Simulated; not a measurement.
A nudged elastic band was laid between two geometries of ClH5Si2 + H (9 atoms, charge 0, multiplicity 2).

Method: UKS revPBE-D4/cc-pVDZ.

```json
{"movable images": "7", "climbing image": "yes", "spring": "5.0 eV/Å²", "optimiser": "quadratic models (default)", "start path": "through a guess of the saddle point", "force threshold": "0.03 eV/Å", "iteration limit": "60", "end points": "relaxed"}
```

Initial state:

```xyz
9
Properties=species:S:1:pos:R:3
Si -0.040 0.078 -0.148
Cl 0.549 -0.204 1.866
H 1.203 0.386 -0.943
H -0.961 1.272 -0.188
Si -1.104 -1.896 -0.882
H -2.298 -2.173 -0.003
H -1.561 -1.731 -2.312
H -0.132 -3.045 -0.797
H 0.162 0.064 5.421
```

Final state:

```xyz
9
Properties=species:S:1:pos:R:3
Si 0.274 0.357 -0.518
Cl 0.269 -0.512 3.205
H 0.898 0.575 -1.881
H -0.580 1.548 -0.147
Si -0.882 -1.686 -0.348
H -1.736 -1.667 0.906
H -1.803 -1.947 -1.519
H 0.084 -2.839 -0.229
H -0.707 -1.078 2.545
```

Which bonds break or form, and what moves?

Bonds broken: Si1–Cl2. Bonds formed: Cl2–H9. ClH5Si2 + H becomes ClH + H5Si2.

What energy profile does the band end with?

The forces met the threshold. The highest image is number 4 of 0 to 8, 38.6 kJ/mol above the first end and 58.2 kJ/mol above the last; the last end lies 19.6 kJ/mol below the first. The profile has 3 maxima (images 1, 4, 6) with wells between them (images 3, 5): this band takes more than one step, which may be the mechanism or a detour left from its start path. A vibrational analysis at the climbing image gives one clearly imaginary mode, 600i cm⁻¹: a first-order saddle point.

```json
{"image": "0", "path coordinate (Å)": "0.00", "energy (kJ/mol)": "0.0", "Si1–Cl2 (Å)": "2.12", "Cl2–H9 (Å)": "3.59"}
{"image": "1", "path coordinate (Å)": "1.39", "energy (kJ/mol)": "3.2", "Si1–Cl2 (Å)": "2.12", "Cl2–H9 (Å)": "3.29"}
{"image": "2", "path coordinate (Å)": "2.78", "energy (kJ/mol)": "3.1", "Si1–Cl2 (Å)": "2.12", "Cl2–H9 (Å)": "3.37"}
{"image": "3", "path coordinate (Å)": "4.16", "energy (kJ/mol)": "0.3", "Si1–Cl2 (Å)": "2.12", "Cl2–H9 (Å)": "3.05"}
{"image": "4", "path coordinate (Å)": "5.55", "energy (kJ/mol)": "38.6", "Si1–Cl2 (Å)": "2.33", "Cl2–H9 (Å)": "1.63"}
{"image": "5", "path coordinate (Å)": "7.31", "energy (kJ/mol)": "-16.1", "Si1–Cl2 (Å)": "3.56", "Cl2–H9 (Å)": "1.31"}
{"image": "6", "path coordinate (Å)": "9.07", "energy (kJ/mol)": "-13.2", "Si1–Cl2 (Å)": "3.69", "Cl2–H9 (Å)": "1.31"}
{"image": "7", "path coordinate (Å)": "10.83", "energy (kJ/mol)": "-16.7", "Si1–Cl2 (Å)": "3.71", "Cl2–H9 (Å)": "1.30"}
{"image": "8", "path coordinate (Å)": "12.59", "energy (kJ/mol)": "-19.6", "Si1–Cl2 (Å)": "3.82", "Cl2–H9 (Å)": "1.31"}
```

What is the geometry of the highest image?


```xyz
9
Properties=species:S:1:pos:R:3
Si 0.139 -0.052 0.046
Cl -0.302 0.082 2.330
H 1.639 -0.190 -0.046
H -0.288 1.280 -0.525
Si -1.058 -1.896 -0.800
H -0.796 -3.087 0.087
H -2.530 -1.568 -0.785
H -0.636 -2.232 -2.214
H -0.350 0.414 3.920
```

The run took 8.5 min on 2 threads of Intel(R) Xeon(R) Platinum 8175M CPU @ 2.50GHz (Skylake/Cascade Lake) (shared host), peak memory 0.2 GiB.
